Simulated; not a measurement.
The input, for the program:

```yaml
crystal:
  periodic: [false, false, false]
  atoms:
    - {symbol: Si, position_ang: [0.000000, 0.000000, -0.206532]}
    - {symbol: Mg, position_ang: [0.000000, 0.000000, -0.256532]}
    - {symbol: H, position_ang: [0.000000, 0.000000, -2.097532]}
basis:
  gaussian: {orbitals: 6-31G}
magnetization: {spin_polarized: false, initial_magnetization: 1}
correlation: {method: sc_nevpt2, electrons: outside_noble_gas, active_space: {window: {electrons: 1, orbitals: 6}}}
```

```sh
$ dft run in.yaml --threads 1 --pin off --events-out ev --progress --plain --max-ram 2393MiB
```

**Question.** One thing in this input was set wrong on purpose, beside settings that are merely unusual. What is the gravest fault, and what does the program do?

**Answer.** Atoms on top of each other. How the run ends: converged.
```
316 factors; integrals over basis functions are off by at most 1.2e-4 eV
mean field evaluation 1: about 23355.4121 eV, gradient 4.8e2 eV
mean field evaluation 2: about 23353.5837 eV, gradient 4.8e2 eV
mean field evaluation 4: about 23170.4322 eV, gradient 7.7e1 eV
mean field evaluation 8: about 23162.5281 eV, gradient 7.8e-2 eV
mean field evaluation 16: about 23162.9203 eV, gradient 1.3e-1 eV
mean field evaluation 32: about 23229.3602 eV, gradient 1.6e2 eV
a density is far from that of the atoms, so the factors are made again for it
378 factors; integrals over basis functions are off by at most 7.1e-6 eV
mean field evaluation 64: about 23162.4908 eV, gradient 2.1e-6 eV
mean field 23162.49084871 eV, 851.2058385900 hartree, gradient 2.3e-6 eV, S^2 0.750000; 3 other end points of the search recorded, 0 dependent functions left out
reference 23162.49084871 eV, 851.2058385900 hartree; 14, 13 occupied and 14, 15 virtual orbitals, 378 factors
state 23162.49084871 eV, 851.2058385900 hartree
state 23162.49084871 eV, 851.2058385900 hartree; corrected 23162.01720773 eV, 851.1884326049 hartree
WARN: 5 active orbitals are nearly empty or full. The corrections depend on them more than the energy does, and are more stable in an active space without them
WARN: the results are in doubt because the cores aren't held out of the active space
Total energy: 23162.01720773 eV, 851.1884326049 hartree
In doubt: the cores aren't held out of the active space
```

The run behind this (3 atoms in its input) took 2 s on one thread of Arm Neoverse V1. The host was shared, and the program was a development build.
